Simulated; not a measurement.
Input file:

```yaml
crystal:
  periodic: [false, false, false]
  atoms:
    - {symbol: Al, position_ang: [0.000000, 0.000000, 0.259400]}
    - {symbol: Ga, position_ang: [0.000000, 0.000000, -2.140600]}
    - {symbol: H, position_ang: [0.000000, 0.000000, 1.881200]}
basis:
  gaussian: {orbitals: cc-pVDZ}
magnetization: {spin_polarized: false, initial_magnetization: 1}
hamiltonian: {xc: hf}
output: {orbitals: {seedname: orbitals}}
```

```sh
$ dft run in.yaml --threads 1 --pin off --events-out ev --progress --plain --max-ram 2393MiB
```

The program prints:

```
548 factors; integrals over basis functions are off by at most 9.6e-4 eV
mean field evaluation 1: about -58929.7350 eV, gradient 7.4e0 eV
mean field evaluation 2: about -58929.7367 eV, gradient 7.4e0 eV
mean field evaluation 4: about -58930.2992 eV, gradient 9.9e-1 eV
mean field evaluation 8: about -58930.3189 eV, gradient 4.4e-3 eV
mean field evaluation 16: about -58929.9904 eV, gradient 1.9e0 eV
mean field evaluation 32: about -58930.2332 eV, gradient 2.6e0 eV
mean field -58930.31893228 eV, -2165.6492763565 hartree, gradient 2.0e-5 eV, S^2 0.750000; 0 other end points of the search recorded, 0 dependent functions left out
reference -58930.31893228 eV, -2165.6492763565 hartree; 23, 22 occupied and 27, 28 virtual orbitals, 548 factors
Total energy: -58930.31893228 eV, -2165.6492763565 hartree
```

Ran on 1 thread of Arm Neoverse V2, shared host: 0.69 s wall, 0.09 GiB peak host memory.
